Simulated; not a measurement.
**How the band gap of BiOI (P4/nmm, No. 129) moves with the method**

No measured value is used here.

```json
[
 {"level (code)": "LDA", "value (eV)": "1.42"},
 {"level (code)": "PBE+SOC", "value (eV)": "1.19 (indirect)"},
 {"level (code)": "r²SCAN+SOC", "value (eV)": "1.52 (indirect)"},
 {"level (code)": "HSE06+SOC", "value (eV)": "1.89 (indirect)"},
 {"level (code)": "G0W0@PBEsol+SOC", "value (eV)": "2.09"}
]
```

Computed values are for a static lattice. Spin–orbit coupling is included only where a level's name says +SOC; with heavier elements it mostly lowers gaps and can invert bands.  G0W0@PBEsol+SOC: filled d or f shells below the valence bands can shift G0W0 gaps through exchange with them, which wasn't tested here. G0W0@PBEsol+SOC: spin–orbit coupling enters as the shift of the gap found with a semilocal functional. Values are at the measured cell. Cutoffs and k meshes differ between the levels. The program's density-functional and Hartree–Fock values are scalar-relativistic unless marked +SOC, with PAW data made under PBE.

The program is an electronic-structure code.
